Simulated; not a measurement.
Starting geometry of a relaxation: [CH3O]+ (intended: SMILES C=[OH+]), all coordinates scaled by 1.25.

```xyz
5

C     -0.4944     0.0011     0.0070
O      0.9105    -0.6000     0.0070
H     -1.5511    -0.8776     0.0500
H     -0.7785     1.3438    -0.0300
H      1.9135     0.1327    -0.0340
```
Charge +1, spin multiplicity 1.

Where does a relaxation with frozen-core CCSD(T)/def2-TZVP, restricted take it?

After 8 energy evaluations the energy has fallen by 97.9 kcal/mol and the intended bonds are there. Against the start: Newly counted as bonds: C1–H3 (1.37 → 1.09 Å), C1–H4 (1.37 → 1.09 Å), O2–H5 (1.24 → 0.99 Å). The end point (Cs): minimum.

Final geometry:
Bond lengths (Å): C1–O2 1.251, C1–H3 1.090, C1–H4 1.092, O2–H5 0.985; angles (°): O2–C1–H3 115.7, O2–C1–H4 121.6, H3–C1–H4 122.7, C1–O2–H5 114.9.

Bonds are judged by distance (1.2 times the sum of covalent radii, 1.32 for bridging hydrogen, 1.5 where pieces are held stiffly; atoms across a flat four-ring of two O, N, S or halogen bridges, and doubly bridged s-block atoms, are not joined).
